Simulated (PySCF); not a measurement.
Compound: 1,1-dichloropropane, C₃H₆Cl₂.
Atom-mapped SMILES: `[CH3:1][CH2:2][CH:3]([Cl:4])[Cl:5]` (hydrogens: H6, H7, H8 on C1; H9, H10 on C2; H11 on C3)

Computed with TDDFT CAM-B3LYP/aug-cc-pVTZ, vertical, gas phase, core orbitals frozen in the response (PySCF). One conformer (not necessarily the lowest) at the PBE0-D3(BJ)/def2-TZVP geometry, without solvent, vibrations or thermal averaging. Torsions of this conformer, `[CH3:1][CH2:2][CH:3]([Cl:4])[Cl:5]`: C1–C2–C3–Cl4 64°.

Question: What does the calculation give for the low-lying excited states?

Answer: 

| state | E (eV) | λ (nm) | f | \|μ\| (D) | main configurations (H = HOMO, L = LUMO) |
| --- | --- | --- | --- | --- | --- |
| S1 | 7.03 | 176.3 | 0.0008 | 0.17 | H-1→L+4 (23%), H→L+4 (18%), H-1→L+3 (15%) |
| S2 | 7.08 | 175.2 | 0.014 | 0.73 | H→L+4 (25%), H-1→L+4 (18%), H→L+3 (13%) |
| S3 | 7.39 | 167.8 | 0.0009 | 0.18 | H-2→L+4 (28%), H-2→L+3 (21%), H-1→L+5 (9%) |
| S4 | 7.58 | 163.5 | 0.0085 | 0.54 | H-3→L+4 (23%), H-3→L+3 (17%), H→L+5 (12%) |
| S5 | 7.86 | 157.8 | 0.034 | 1.07 | H-1→L (30%), H→L (24%), H-1→L+3 (8%) |
| S6 | 7.90 | 157.0 | 0.028 | 0.97 | H→L (27%), H-1→L (24%), H→L+3 (13%) |
| S7 | 8.13 | 152.5 | 0.0012 | 0.20 | H-2→L (24%), H-1→L+5 (13%), H-2→L+4 (11%) |
| S8 | 8.20 | 151.1 | 0.0085 | 0.52 | H-3→L (21%), H-3→L+4 (15%), H→L+5 (12%) |
| S9 | 8.39 | 147.8 | 0.0037 | 0.34 | H-2→L+3 (16%), H-2→L (14%), H→L+1 (13%) |
| S10 | 8.48 | 146.1 | 0.012 | 0.62 | H→L+1 (28%), H-1→L+1 (16%), H→L+2 (12%) |

Triplets (Tamm–Dancoff): T1 6.34 eV, H→L+4 (34%), H→L+3 (21%), H→L+8 (9%); T2 6.41 eV, H-1→L+4 (34%), H-1→L+3 (19%), H-1→L+8 (8%); T3 6.65 eV, H-2→L+4 (27%), H-2→L+3 (17%), H-1→L+5 (8%); T4 6.82 eV, H-3→L+4 (26%), H-3→L+3 (16%), H→L+5 (9%).

The lowest singlet lies at 7.03 eV (176 nm, vacuum ultraviolet) and is very weak; its leading configuration is HOMO-1→LUMO+4 (23%). The most intense listed level is S5 at 7.86 eV (158 nm, f = 0.034), 0.83 eV above S1. Löwdin shares by element: HOMO chlorine 80%, carbon 15% or more; LUMO hydrogen 71% or more (atoms not listed hold the other 29%). The listed states span 1.45 eV, and the widest gap between neighbours is 0.31 eV (S2 to S3). Weighted by f, the mean energy of these states is 7.86 eV. Of the 10 states listed, 4 reach f = 0.01 and none stays under 0.0005. No computed singlet lies in the visible range (380 to 750 nm); the lowest, at 176 nm, stands 3.77 eV above its violet end (3.26 eV). The window holds the lowest 10 singlets.

The TDDFT CAM-B3LYP/aug-cc-pVTZ run behind this (11 atoms in its input) took 40 s of wall time on one thread of AMD EPYC 9R45, with a peak memory of 1.8 GiB. The host was shared, so the time is rough.
